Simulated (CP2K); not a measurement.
# UPade/SZV-MOLOPT-SR-GTH (core potential) run of OF (Oxygen monofluoride)

What is the vertical doublet–quartet gap of OF (Oxygen monofluoride) at UPade/SZV-MOLOPT-SR-GTH (core potential)? 

The results are computed with CP2K 2026.2.

2 further runs of the same task are left out: 1 that didn't finish, 1 set aside as unsound or not needed.

## (1) The system as given

The species is OF (2 atoms), meant as a doublet with charge 0. As SMILES, `[O]F`. The coordinates come from a PBE0-D4/def2-TZVP relaxation.

Bond lengths: O1–F2 1.330 Å.

## (2) A single-point energy at UPade/SZV-MOLOPT-SR-GTH (core potential)

mol.inp reads:

```
&global
  project_name mol
  run_type ENERGY
  print_level MEDIUM
&end global
&force_eval
  method Quickstep
  &dft
    basis_set_file_name BASIS_MOLOPT
    potential_file_name GTH_POTENTIALS
    multiplicity 2
    uks T
    &qs
      method GPW
      eps_default 1.0E-10
    &end qs
    &mgrid
      cutoff 400
      rel_cutoff 50
      ngrids 4
    &end mgrid
    &poisson
      periodic NONE
      poisson_solver WAVELET
    &end poisson
    &scf
      scf_guess ATOMIC
      eps_scf 1.0E-06
      max_scf 40
      &ot
        minimizer CG
        preconditioner FULL_SINGLE_INVERSE
        linesearch 3PNT
      &end ot
      &outer_scf
        eps_scf 1.0E-06
        max_scf 10
      &end outer_scf
    &end scf
    &xc
      &xc_functional PADE
      &end xc_functional
    &end xc
    &print
      &moments
        periodic F
        reference COM
        max_moment 1
      &end moments
      &mo_cubes
        nlumo 3
        nhomo -1
        write_cube F
      &end mo_cubes
      &hirshfeld OFF
      &end hirshfeld
    &end print
  &end dft
  &subsys
    &cell
      abc 11.3 11.3 11.3
      periodic NONE
    &end cell
    &coord
      SCALED T
      O    0.50000000   0.50000000   0.44113496
      F    0.50000000   0.50000000   0.55886504
    &end coord
    &kind O
      basis_set SZV-MOLOPT-SR-GTH-q6
      potential GTH-PADE-q6
    &end kind
    &kind F
      basis_set SZV-MOLOPT-SR-GTH-q7
      potential GTH-PADE-q7
    &end kind
  &end subsys
&end force_eval
```

The run is started by

```console
$ OMP_NUM_THREADS=1 cp2k.psmp mol.inp > mol.out
```

The program printed:

```text
CP2K| version string:                                       CP2K version 2026.2
[...]
 GLOBAL| Method name                                                        CP2K
[...]
 GLOBAL| Run type                                                         ENERGY
[...]
 DFT| Spin unrestricted (spin-polarized) Kohn-Sham calculation               UKS
 DFT| Multiplicity                                                             2
[...]
 DFT| Charge                                                                   0
[...]
 FUNCTIONAL| PADE:
 QS| Method:                                                                 GPW
[...]
 QS| Density cutoff [a.u.]:                                                200.0
[...]
 QS| Relative density cutoff [a.u.]:                                        25.0
[...]
                             - Atoms:                                          2
[...]
                             - Spherical basis functions:                      8
[...]
 Number of electrons:                                                          7
[...]
     1 OT CG       0.64E-01    1.8     0.23363626       -39.5804612798 -3.96E+01
[...]
    35 OT CG       0.58E-01    1.6     0.00000035       -39.9314641570 -4.76E-12
  *** SCF run converged in    35 steps ***
[...]
  Overlap energy of the core charge distribution:               0.00000000000045
  Self energy of the core charge distribution:               -104.26633885725148
  Core Hamiltonian energy:                                     28.92375584587507
  Hartree energy:                                              43.15207098451653
  Exchange-correlation energy:                                 -7.74095213016177
  Total energy:                                               -39.93146415702118
[...]
                     Mulliken Population Analysis
 #  Atom  Element  Kind  Atomic population (alpha,beta) Net charge  Spin moment
       1     O        1         3.394651     2.580464     0.024885     0.814188
       2     F        2         3.605349     3.419536    -0.024885     0.185812
 # Total charge and spin        7.000000     6.000000     0.000000     1.000000
[...]
  Dipole moment [Debye]
    X= -0.5479263E-06 Y= -0.6758484E-06 Z=  0.1140785E+00  Total=      0.1140785
[...]
 HOMO - LUMO gap [eV] :    0.036505
 ENERGY| Total FORCE_EVAL ( QS ) energy [hartree]            -39.931464157021182
[...]
```

It took 4.9 min on 1 thread of Arm Neoverse V1, shared host; peak memory 0.93 GiB.

## (3) The quartet

job.inp reads:

```
&GLOBAL
    PROJECT job
    RUN_TYPE ENERGY
    PRINT_LEVEL MEDIUM
&END GLOBAL
&FORCE_EVAL
    METHOD QUICKSTEP
    &DFT
        BASIS_SET_FILE_NAME BASIS_MOLOPT
        POTENTIAL_FILE_NAME GTH_POTENTIALS
        MULTIPLICITY 4
        UNRESTRICTED_KOHN_SHAM T
        &QS
            METHOD GPW
            EPS_DEFAULT 1.0E-10
        &END QS
        # plane-wave cutoff in Ry
        &MGRID
            CUTOFF 400
            REL_CUTOFF 50
            NGRIDS 4
        &END MGRID
        &POISSON
            PERIODIC NONE
            POISSON_SOLVER WAVELET
        &END POISSON
        &SCF
            SCF_GUESS ATOMIC
            EPS_SCF 1.0E-06
            MAX_SCF 80
            ADDED_MOS 3
            &DIAGONALIZATION
                ALGORITHM STANDARD
            &END DIAGONALIZATION
            &MIXING
                METHOD DIRECT_P_MIXING
                ALPHA 0.4
            &END MIXING
        &END SCF
        # exchange and correlation
        &XC
            &XC_FUNCTIONAL PADE
            &END XC_FUNCTIONAL
        &END XC
        &PRINT
            &MOMENTS
                PERIODIC F
                REFERENCE COM
                MAX_MOMENT 1
            &END MOMENTS
            &MO ON
                ENERGIES T
                OCCUPATION_NUMBERS T
                NDIGITS 6
                &EACH
                    QS_SCF 0
                &END EACH
                ADD_LAST NUMERIC
            &END MO
            &HIRSHFELD OFF
            &END HIRSHFELD
        &END PRINT
    &END DFT
    &SUBSYS
        # box in angstrom
        &CELL
            ABC 11.3 11.3 11.3
            PERIODIC NONE
        &END CELL
        &COORD
            SCALED T
            O    0.50000000   0.50000000   0.44113496
            F    0.50000000   0.50000000   0.55886504
        &END COORD
        &KIND O
            BASIS_SET SZV-MOLOPT-SR-GTH-q6
            POTENTIAL GTH-PADE-q6
        &END KIND
        &KIND F
            BASIS_SET SZV-MOLOPT-SR-GTH-q7
            POTENTIAL GTH-PADE-q7
        &END KIND
    &END SUBSYS
&END FORCE_EVAL
```

The run is started by

```console
$ OMP_NUM_THREADS=1 cp2k.psmp job.inp > job.out
```

The program printed:

```text
CP2K| version string:                                       CP2K version 2026.2
[...]
 GLOBAL| Method name                                                        CP2K
[...]
 GLOBAL| Run type                                                         ENERGY
[...]
 *** WARNING in qs_environment.F:2210 :: More added MOs requested than     ***
 *** available. The full set of unoccupied MOs will be used. Use           ***
 *** 'ADDED_MOS -1' to always use all available MOs and to get rid of this ***
[...]
 DFT| Spin unrestricted (spin-polarized) Kohn-Sham calculation               UKS
 DFT| Multiplicity                                                             4
[...]
 DFT| Charge                                                                   0
[...]
 FUNCTIONAL| PADE:
 QS| Method:                                                                 GPW
[...]
 QS| Density cutoff [a.u.]:                                                200.0
[...]
 QS| Relative density cutoff [a.u.]:                                        25.0
[...]
                             - Atoms:                                          2
[...]
                             - Spherical basis functions:                      8
[...]
 Number of electrons:                                                          8
[...]
     1 P_Mix/Diag. 0.40E+00    1.8     0.41387705       -40.1600975939 -4.02E+01
[...]
    11 DIIS/Diag.  0.21E-07    1.6     0.00000003       -39.7917203072 -3.60E-12
  *** SCF run converged in    11 steps ***
[...]
  Overlap energy of the core charge distribution:               0.00000000000045
  Self energy of the core charge distribution:               -104.26633885725148
  Core Hamiltonian energy:                                     29.74569331052367
  Hartree energy:                                              42.58108883620080
  Exchange-correlation energy:                                 -7.85216359669416
  Total energy:                                               -39.79172030722073
[...]
  Ideal and single determinant S**2 :                    3.750000       3.750000
[...]
                     Mulliken Population Analysis
 #  Atom  Element  Kind  Atomic population (alpha,beta) Net charge  Spin moment
       1     O        1         4.000000     1.945735     0.054265     2.054265
       2     F        2         4.000000     3.054265    -0.054265     0.945735
 # Total charge and spin        8.000000     5.000000    -0.000000     3.000000
[...]
  Dipole moment [Debye]
    X= -0.7328318E-11 Y= -0.7329589E-11 Z= -0.1415729E+00  Total=      0.1415729
 ENERGY| Total FORCE_EVAL ( QS ) energy [hartree]            -39.791720307220729
[...]
```

It took 20 s on 1 thread of Arm Neoverse V1, shared host; peak memory 0.92 GiB.

## (4) Results

Level: UPade/SZV-MOLOPT-SR-GTH (core potential).

| quantity | value |
| --- | --- |
| doublet: total energy | -39.93146 Eh |
| doublet: dipole moment | 0.11 D |
| doublet: HOMO energy (highest over α and β) | -7.65 eV |
| doublet: LUMO energy (lowest over α and β) | -7.61 eV |
| doublet: ⟨S²⟩ | 0.751 |
| quartet: total energy | -39.79172 Eh |
| quartet: dipole moment | 0.14 D |
| quartet: HOMO energy (highest over α and β) | -2.88 eV |
| quartet: ⟨S²⟩ | 3.750 |
| vertical energy of the quartet above the doublet | 3.803 eV |

In words: At this shape the quartet lies 3.80 eV (88 kcal/mol) above the doublet. In a minimal basis such a difference can be off by several eV, whatever the method.
